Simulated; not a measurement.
Input (r2SCANh/def2-TZVPD):

Input:
```yaml
crystal:
  periodic: [false, false, false]
  atoms:
    - {symbol: B, position_ang: [-0.00000000, -0.00000000, 0.00000000]}
    - {symbol: H, position_ang: [-1.14940675, -0.10568714, -0.28676459]}
    - {symbol: H, position_ang: [0.42885717, -0.56396088, 0.95528489]}
    - {symbol: H, position_ang: [0.72054958, 0.66964802, -0.66852031]}
basis:
  gaussian:
    orbitals: def2-TZVPD
hamiltonian:
  xc: {name: r2SCANh}
output: {forces: true}
```

Output:

```
Functional definition: r2SCANh
integrals: 0.01 GiB planned
318 factors; their error is unknown
mean field: 0.11 GiB planned
mean field evaluation 1: about -722.6497 eV, gradient 1.5e1 eV
mean field evaluation 2: about -723.1637 eV, gradient 9.5e0 eV
mean field evaluation 4: about -723.4543 eV, gradient 2.7e-2 eV
mean field evaluation 8: about -723.4452 eV, gradient 1.1e-3 eV
mean field -723.44516102 eV, -26.5861192989 hartree, gradient 1.2e-5 eV, S^2 0.000000; 0 other end points of the search recorded, 0 dependent functions left out
the calculation of the forces begins
reference -723.44517054 eV, -26.5861196485 hartree; 4, 4 occupied and 60, 60 virtual orbitals, 318 factors
Total energy: -723.44517054 eV, -26.5861196485 hartree
Atom 0 at    -0.000000    -0.000000     0.000000 Å, force     0.000065     0.000006     0.000016 eV/Å
Atom 1 at    -1.149407    -0.105687    -0.286765 Å, force    -0.031121    -0.002862    -0.007764 eV/Å
Atom 2 at     0.428857    -0.563961     0.955285 Å, force     0.011577    -0.015281     0.025868 eV/Å
Atom 3 at     0.720550     0.669648    -0.668520 Å, force     0.019479     0.018137    -0.018120 eV/Å
Dipole moment:    -0.000001    -0.000000    -0.000000 e Å
```
